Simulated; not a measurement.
Cost and result for the atomization energy of `FC1=C=C=CS1` (7 atoms, 7 bonds).

Cartesian coordinates in Å:
```
F 1.7227 1.1813 -1.3396
C 0.8166 0.6822 -0.5127
C 0.3580 1.1811 0.6587
C -0.4894 0.2902 1.0073
C -0.9014 -0.8541 0.4646
S 0.0929 -0.8443 -0.9817
H -1.5995 -1.6365 0.7035
```

The species carries charge 0 and has multiplicity 1. The geometry is a stationary point of PBE0-D4/def2-TZVP. Program: an electronic-structure code. All runs use 2 threads of an Arm Neoverse V1 on a shared host. Times are those of one run each, without the atoms' runs, and a repeat can differ threefold. Electronic energies, without spin–orbit coupling; frozen cores. CCSD(T)/CBS adds CCSD(T) − MP2 in def2-TZVPP to the MP2 limit, and its time is that of the two runs behind it. T1 = 0.026; the RHF reference is unstable towards UHF. HSE06 is the plane-wave form, built on full-range PBE exchange.

CCSD(T)/CBS is a level of theory with its own doubt, some kJ/mol a heavy atom from the limit and from the frozen cores, so smaller differences don't rank the functionals.

```tsv
level	functions	wall time
LDA (SPW92)/def2-TZVPP	211	1.8 s
revPBE-D4/def2-TZVPP	211	3 s
BLYP-D4/def2-TZVPP	211	3.1 s
HSE06-D4/def2-TZVPP	211	4.9 s
CAM-B3LYP-D4/def2-TZVPP	211	5.5 s
r2SCAN-D4/def2-TZVPP (with forces)	211	7 s
B2PLYP/def2-TZVPP	211	7.5 s
CCSD(T)/def2-SVP	93	7.5 s
r2SCANh-D4/def2-TZVPP	211	8 s
B97M-V/def2-TZVPP	211	12 s
MP2/def2-QZVPP	385	38 s
CCSD(T)/def2-TZVPP	211	2.6 min
CCSD(T)/CBS(def2)	–	3.2 min
```

Q: What atomization energy does each give, and how far from CCSD(T)/CBS? (Estimate.)

A: Computed: 
| level | atomization (kJ/mol) | difference from CCSD(T)/CBS | per bond |
| --- | --- | --- | --- |
| LDA (SPW92)/def2-TZVPP | 3778.7 | 730.9 | 104.4 |
| revPBE-D4/def2-TZVPP | 3165.7 | 117.9 | 16.8 |
| BLYP-D4/def2-TZVPP | 3110.8 | 63.0 | 9.0 |
| HSE06-D4/def2-TZVPP | 3138.9 | 91.1 | 13.0 |
| CAM-B3LYP-D4/def2-TZVPP | 3041.6 | -6.2 | -0.9 |
| r2SCAN-D4/def2-TZVPP (with forces) | 3107.2 | 59.4 | 8.5 |
| B2PLYP/def2-TZVPP | 3027.6 | -20.2 | -2.9 |
| CCSD(T)/def2-SVP | 2874.5 | -173.3 | -24.8 |
| r2SCANh-D4/def2-TZVPP | 3058.3 | 10.5 | 1.5 |
| B97M-V/def2-TZVPP | 3086.2 | 38.4 | 5.5 |
| MP2/def2-QZVPP | 3172.3 | 124.5 | 17.8 |
| CCSD(T)/def2-TZVPP | 2941.2 | -106.6 | -15.2 |
| CCSD(T)/CBS(def2) | 3047.8 | 0.0 | 0.0 |

Leaving LDA and LC-ωPBE aside and taking each functional with its dispersion term where it has one, the values, not all of them listed here, spread over 447.6 kJ/mol, from BHLYP-D4 to PBE-D4. LDA lies +509.3 kJ/mol from PBE without D4, its usual overbinding. From BLYP to BHLYP (50 % exact exchange), in def2-TZVPP and without D4, the atomization energy moves by −247.6 kJ/mol: exact exchange takes away binding that semilocal exchange gives to molecules. The D4 term adds +32.9 kJ/mol with B3LYP and +16.6 kJ/mol with PBE0; it sums over pairs of atoms, weighted by their polarisabilities, and B3LYP, whose exchange is more repulsive, gets the larger term.

B3LYP here is the variant with VWN-RPA as its local correlation; programs differ in this.
